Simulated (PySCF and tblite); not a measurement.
4 constitutional isomers of C₄H₁₁N:

```tsv
isomer	SMILES
A	[CH3:1][C:2]([CH3:3])([CH3:4])[NH2:5]
B	[CH3:1][NH:2][CH:3]([CH3:4])[CH3:5]
C	[CH3:1][CH:2]([CH3:3])[CH2:4][NH2:5]
D	[CH3:1][CH2:2][N:3]([CH3:4])[CH3:5]
```

Measured ¹³C shifts of one of them (ppm against TMS, one entry a carbon; solvent not stated per compound (mostly CDCl3 or CCl4); Pretsch, Buehlmann, Badertscher, Structure Determination of Organic Compounds, 4th ed. (2009)): 47.2, 32.9, 32.9, 32.9.

Each isomer is a Boltzmann average at 298.15 K over at most 6 conformers: GFN2-xTB geometries, energies PBE0/def2-TZVP (IEF-PCM, chloroform) (D3(BJ) added where defined), GIAO shieldings PBE0/pcSseg-1 (IEF-PCM, chloroform), GFN2-xTB thermal terms. Programs: PySCF with density fitting and tblite.

Computed shifts in falling order:

| carbon | measured | A | B | C | D |
| --- | --- | --- | --- | --- | --- |
| 1 | 47.2 | 49.7 | 55.4 | 55.8 | 56.6 |
| 2 | 32.9 | 34.4 | 37.6 | 37.1 | 46.9 |
| 3 | 32.9 | 34.4 | 25.1 | 21.8 | 46.9 |
| 4 | 32.9 | 34.4 | 25.1 | 21.8 | 15.9 |

Question: Which structure fits the measured spectrum?

Answer: After a straight-line fit of each column to the measured values (slope held to 0.85 to 1.15; an offset alone for few or close values), with errors scored by one-sided Student-t tails (width 1.5 ppm, 10 degrees of freedom):

```json
{"isomer": "A", "slope": "1.000", "mean error (ppm)": "0.38", "largest error": "0.8", "P (%)": "100.0"}
{"isomer": "B", "slope": "1.000", "mean error (ppm)": "7.11", "largest error": "8.8", "P (%)": "0.0"}
{"isomer": "C", "slope": "1.000", "mean error (ppm)": "8.75", "largest error": "10.9", "P (%)": "0.0"}
{"isomer": "D", "slope": "1.000", "mean error (ppm)": "11.03", "largest error": "22.1", "P (%)": "0.0"}
```

The score favours A, which is the compound measured. Its computed assignment: ¹H (against TMS): 1.14 (H1/H3/H4, 9H). ¹³C (against TMS): 49.7 (C2), 34.4 (C1/C3/C4). ¹⁵N (against NH3): 72.3 (N5). H not on carbon is left out.

H on N, O and S are left out: they exchange, and hydrogen bonds move them by several ppm. Unscaled ¹⁵N shifts at such levels can be off by tens of ppm; differences between conformers or isomers are more reliable. Shifts are unscaled: against experiment ¹³C can be off by 15 ppm or more and ¹H by 0.8 ppm. The search found a single conformer for at least one isomer; other rotamers may be missing.


¹⁵N shifts are against a computed isolated NH3 molecule, about 20 ppm from the liquid.

Cost: the run behind this (16 atoms in its input) took 5.8 min (wall time) on one thread of Arm Neoverse V2, with a peak memory of 0.88 GiB. The host was shared with other jobs.
